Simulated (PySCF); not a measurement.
Energy landscape of H₃ClFSi (anion, charge -1), singlet: backside substitution at Si, threefold axis kept. Scanned: Si-F distance and Si-Cl distance. Other coordinates (H-Si-Cl angle, Si-H length) were minimised at B3LYP/def2-SVPD.

Cartesian coordinates as functions of the variables (Å; names that start with a are angles):
```
Si  0  0  0
F  0  0  -r1
Cl  0  0  r2
H  r*sin(a)*cos(0*2*pi/3+0)  r*sin(a)*sin(0*2*pi/3+0)  0+r*cos(a)
H  r*sin(a)*cos(1*2*pi/3+0)  r*sin(a)*sin(1*2*pi/3+0)  0+r*cos(a)
H  r*sin(a)*cos(2*2*pi/3+0)  r*sin(a)*sin(2*2*pi/3+0)  0+r*cos(a)
```

Level of theory: RHF/aug-cc-pVDZ run with PySCF 2.14.0.

Energy in eV above the lowest grid point; x is the Si-F distance (Å), y the Si-Cl distance (Å).

| y \ x | 1.50 | 1.60 | 1.70 | 1.81 | 1.94 | 2.08 | 2.26 | 2.46 | 2.72 | 3.04 | 3.52 |
|---|---|---|---|---|---|---|---|---|---|---|---|
| 4.53 | 0.713 | 0.334 | 0.339 | 0.600 | 1.084 | 1.684 | 2.454 | 3.221 | 4.042 | 4.806 | 5.582 |
| 3.91 | 0.628 | 0.229 | 0.214 | 0.453 | 0.909 | 1.481 | 2.212 | 2.936 | 3.705 | 4.410 | 5.119 |
| 3.50 | 0.568 | 0.148 | 0.112 | 0.325 | 0.753 | 1.291 | 1.980 | 2.659 | 3.372 | 4.018 | 4.663 |
| 3.17 | 0.547 | 0.101 | 0.036 | 0.219 | 0.608 | 1.106 | 1.742 | 2.364 | 3.011 | 3.592 | 4.166 |
| 2.90 | 0.579 | 0.099 | 0.000 | 0.144 | 0.486 | 0.934 | 1.508 | 2.066 | 2.639 | 3.151 | 3.655 |
| 2.68 | 0.661 | 0.144 | 0.006 | 0.106 | 0.398 | 0.792 | 1.299 | 1.790 | 2.291 | 2.737 | 3.177 |
| 2.49 | 0.800 | 0.244 | 0.066 | 0.121 | 0.359 | 0.697 | 1.137 | 1.561 | 1.992 | 2.375 | 2.757 |
| 2.33 | 1.008 | 0.416 | 0.201 | 0.214 | 0.403 | 0.689 | 1.067 | 1.430 | 1.798 | 2.127 | 2.459 |
| 2.18 | 1.349 | 0.724 | 0.474 | 0.447 | 0.588 | 0.824 | 1.140 | 1.446 | 1.753 | 2.031 | 2.316 |
| 2.06 | 1.806 | 1.158 | 0.881 | 0.823 | 0.927 | 1.122 | 1.390 | 1.648 | 1.907 | 2.143 | 2.391 |
| 1.94 | 2.551 | 1.882 | 1.582 | 1.494 | 1.561 | 1.717 | 1.936 | 2.147 | 2.358 | 2.552 | 2.762 |

Points that lie below all their neighbours on the grid: x = 1.70, y = 2.90 (0.000 eV).
